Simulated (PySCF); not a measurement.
# BClO (boron chloride oxide): levels of theory compared

Wanted: a comparison of 6 runs (B2PLYP/STO-3G, r2SCAN/STO-3G, UMP2/STO-3G, BCCD(T)/STO-3G, CCSDT(Q)/STO-3G, CCSDTQ/STO-3G) of BClO (boron chloride oxide). Input form: a Python script.

The results are computed with PySCF 2.14.0.

3 further runs of the same task are left out: 3 set aside as unsound or not needed.

## 1. The structure to begin with

BClO: 3 atoms, total charge 0, spin state singlet. SMILES: `O=BCl`. The B2–Cl3 distance was set to 2.950 Å, away from the relaxed value. At this shape a bond of the SMILES string is far longer than usual.

Bond lengths: O1–B2 1.193 Å. A long bond or contact: B2–Cl3 2.950 Å.

## 2. A single-point energy at B2PLYP/STO-3G (run 1)

job.py reads:

```python
from pyscf import gto, dft, mp

system = gto.Mole()
system.atom = '''
O        2.016138       1.197745       1.239735
B        1.109658       0.658165       0.682215
Cl      -1.132640      -0.672810      -0.696460
'''
system.basis = 'sto-3g'
system.charge = 0
system.spin = 0
system.verbose = 3
system.max_memory = 1860
system.build()

calc0 = dft.RKS(system)
calc0.xc = '0.53*HF + 0.47*B88, 0.73*LYP'
calc0.conv_tol = 1e-10
calc0.grids.level = 5
calc0.kernel()
if not calc0.converged:
    calc0 = calc0.newton().run(calc0.mo_coeff, calc0.mo_occ)

pt = mp.MP2(calc0, frozen=7).run()
energy = calc0.e_tot + 0.27 * pt.e_corr
print('PT2 part  %.8f' % (0.27 * pt.e_corr))
print('Final energy', energy)
```

On the command line:

```bash
$ OMP_NUM_THREADS=1 python job.py
```

Output:

```text
converged SCF energy = -553.439582702004
E(RMP2) = -553.698085055554  E_corr = -0.258502353549785
E(SCS-RMP2) = -553.708992176423  E_corr = -0.269409474418812
PT2 part  -0.06979564
Final energy -553.5093783374623
```

It took 2.5 s on 1 thread of Arm Neoverse V1, shared host; peak memory 0.19 GiB.

## 3. A single-point energy at r2SCAN/STO-3G (run 2)

mol.xyz reads:

```xyz
3

O      2.016138     1.197745     1.239735
B      1.109658     0.658165     0.682215
Cl    -1.132640    -0.672810    -0.696460
```

input.py reads:

```python
from pyscf import gto, dft

mol = gto.M(
    atom='mol.xyz',
    max_memory=1860,
    basis='sto-3g',
    verbose=3,
)

calc0 = dft.RKS(mol)
calc0.xc = 'r2scan'
calc0.grids.level = 5
calc0.conv_tol = 1e-10
calc0.kernel()
if not calc0.converged:
    calc0 = calc0.newton().run(calc0.mo_coeff, calc0.mo_occ)

etot = calc0.e_tot
print('Final energy', etot)
```

On the command line:

```bash
$ OMP_NUM_THREADS=1 python input.py
```

Output:

```text
converged SCF energy = -553.753291123466
Final energy -553.7532911234659
```

Run time: 4.5 s. Hardware: 1 thread of Arm Neoverse V1, shared host; peak memory 0.2 GiB.

## 4. A single-point energy at UMP2/STO-3G (run 3)

input.py reads:

```python
from pyscf import gto, mp

mol = gto.M(
    atom='''
O      3.809949     2.263410     2.342760
B      2.096950     1.243752     1.289200
Cl    -2.140379    -1.271427    -1.316119
''',
    verbose=4,
    unit='bohr',
    charge=0,
    spin=0,
    max_memory=1860,
    basis='sto-3g',
)

mf = mol.UHF()
mf.conv_tol = 1e-10
mf.kernel()
if not mf.converged:
    mf = mf.newton().run(mf.mo_coeff, mf.mo_occ)
for _ in range(3):
    mo, _, stable, _ = mf.stability(return_status=True)
    if stable:
        break
    mf.kernel(mf.make_rdm1(mo, mf.mo_occ))

pt = mp.MP2(mf, frozen=7).run()
energy = pt.e_tot
print('Final energy', energy)
```

On the command line:

```bash
$ OMP_NUM_THREADS=1 python input.py
```

Output:

```text
PySCF version 2.14.0

[INPUT] num. atoms = 3
[INPUT] num. electrons = 30
[INPUT] charge = 0
[INPUT] spin (= nelec alpha-beta = 2S) = 0
[INPUT] symmetry False subgroup None
[INPUT] Mole.unit = bohr
[INPUT] Symbol           X                Y                Z      unit          X                Y                Z       unit  Magmom
[INPUT]  1 O      2.016138185567   1.197744990968   1.239735202655 AA    3.809949000000   2.263410000000   2.342760000000 Bohr   0.0
[INPUT]  2 B      1.109658152439   0.658165214436   0.682215260318 AA    2.096950000000   1.243752000000   1.289200000000 Bohr   0.0
[INPUT]  3 Cl    -1.132639789532  -0.672810193748  -0.696460181659 AA   -2.140379000000  -1.271427000000  -1.316119000000 Bohr   0.0

nuclear repulsion = 50.3615248271759
number of shells = 11
number of NR pGTOs = 57
number of NR cGTOs = 19
basis = sto-3g
ecp = {}

[... 81 lines left out ...]
converged SCF energy = -552.625091552517  <S^2> = 3.0304648e-12  2S+1 = 1
[... 64 lines left out ...]
converged SCF energy = -552.721806353163  <S^2> = 1.0961667  2S+1 = 2.3204885
[... 3 lines left out ...]
******** <class 'pyscf.mp.ump2.UMP2'> ********
nocc = (np.int64(8), np.int64(8)), nmo = (12, 12)
frozen orbitals 7
E(UMP2) = -552.822102099855  E_corr = -0.100295746691584
E(SCS-UMP2) = -552.817116541094  E_corr = -0.0953101879314485
E_corr(same-spin) = -0.0288977401135993
E_corr(oppo-spin) = -0.071398006577985
Final energy -552.8221020998546
```

It took 0.89 s on 1 thread of Arm Neoverse V1, shared host; peak memory 0.12 GiB.

Runs 4 to 5 aren't shown in full; the table further down has their settings and results.

## 5. The energy at CCSDTQ/STO-3G (run 6)

job.py reads:

```python
from pyscf import gto, cc

mol = gto.M(
    atom=[
    ('O', (2.016138, 1.197745, 1.239735)),
    ('B', (1.109658, 0.658165, 0.682215)),
    ('Cl', (-1.132640, -0.672810, -0.696460)),
],
    basis='sto-3g',
    charge=0,
    verbose=3,
    max_memory=1860,
)

mf = mol.RHF()
mf.conv_tol = 1e-10
mf.kernel()
if not mf.converged:
    mf = mf.newton().run(mf.mo_coeff, mf.mo_occ)

mycc = cc.CCSDTQ(mf, frozen=7)
mycc.kernel()
e_tot = mycc.e_tot
print('Final energy', e_tot)
```

On the command line:

```bash
$ OMP_NUM_THREADS=1 python job.py
```

Output:

```text
converged SCF energy = -552.625091608621
_make_eris_incore_RCCSDTQ
RCCSDTQ converged
E(RCCSDTQ) = -552.8576976513643   E_corr = -0.2326060427428327
E_corr(same-spin) = -0.0231374010390634
E_corr(oppo-spin) = -0.209468641703769
Final energy -552.8576976513643
```

Run time: 13 s. Hardware: 1 thread of Arm Neoverse V1, shared host; peak memory 0.13 GiB.

## 6. All runs side by side

```csv
run,level,frozen core orbitals,integration grid,energy (Eh),dipole moment (D) of the reference,HOMO energy (eV),LUMO energy (eV),wall time
1,B2PLYP/STO-3G,7,5,-553.509378,1.41,-7.98,-2.64,2.5 s
2,r2SCAN/STO-3G,–,5,-553.753291,1.53,-5.34,-4.65,4.5 s
3,UMP2/STO-3G,7,–,-552.822102,1.34,-10.99,1.53,0.89 s
4,BCCD(T)/STO-3G,7,–,-552.858755,–,–,–,1.2 s
5,CCSDT(Q)/STO-3G,7,–,-552.856764,1.63,-9.29,-0.61,2.2 s
6,CCSDTQ/STO-3G,7,–,-552.857698,1.63,-9.29,-0.61,13 s
```

## 7. Summary of results

| quantity | value |
| --- | --- |
| run 6: total energy | -552.85770 Eh |
| run 6: dipole moment (Hartree–Fock density) | 1.63 D |
| run 6: HOMO energy (Hartree–Fock orbitals) | -9.29 eV |
| run 6: LUMO energy (Hartree–Fock orbitals) | -0.61 eV |
| run 6: HOMO–LUMO gap (Hartree–Fock orbitals) | 8.69 eV |
| run 6: correlation energy (7 core orbitals frozen) | -232.6 mEh |
| run 6: T1 diagnostic | 0.035 |

Totals of different functionals can't be ranked against each other. In runs 1, 2, 3, 4, 5, 6 the basis is minimal, so the values are rough. Spin contamination of the reference: run 3 ⟨S²⟩ = 1.10. Where it is this large, the reference is a mixture of spin states, and values that rest on it are in doubt. All runs together took 25 s, the longest 13 s.
